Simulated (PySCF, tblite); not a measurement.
Isomers of [C4H5NO]- (charge -1 and doublet state), one GFN2-xTB conformer each. Single-point energies are computed at B3LYP/pcH-1 (PySCF, gas phase, no added dispersion term), electronic only. GFN2-xTB treats the open shell by occupation alone, and not every SCF solution was tested for stability.

| SMILES | GFN2-xTB relative energy (kcal/mol) |
| --- | --- |
| C[C]([O-])CC#N | 0.0 |
| CC1=CO[N][CH-]1 | 14.2 |

Conformers: `[CH3:1][C:2]([O-:3])[CH2:4][C:5]#[N:6]` (charge -1 and doublet state) with C1–C2–C4–C5 -69°.

Question: What does B3LYP/pcH-1 give for the same structures?

Answer: 
```tsv
SMILES	B3LYP/pcH-1 E (Eh)	B3LYP/pcH-1 (kcal/mol)	GFN2-xTB (kcal/mol)	point group
C[C]([O-])CC#N	-285.39078	0.0	0.0	C1
CC1=CO[N][CH-]1	-285.32356	42.2	14.2	–
```

Both levels put the same isomer lowest. As drawn, the higher has an N–O linkage, which the lower lacks.

Question: What happens when harmonic zero-point energies from GFN2-xTB frequencies are added?

Answer: 
| SMILES | ZPE (kcal/mol) | electronic (kcal/mol) | with ZPE (kcal/mol) |
| --- | --- | --- | --- |
| C[C]([O-])CC#N | 48.9 | 0.0 | 0.0 |
| CC1=CO[N][CH-]1 | 49.7 | 42.2 | 43.0 |

The zero-point energies span 0.8 kcal/mol. The order is unchanged.

Wall-clock times with 11 atoms in the input: PySCF (2 runs), 27 to 32 s each. They ran on one thread of Arm Neoverse V2. Each time covers all that its run computed. The hosts were shared with other jobs, which can slow a run.
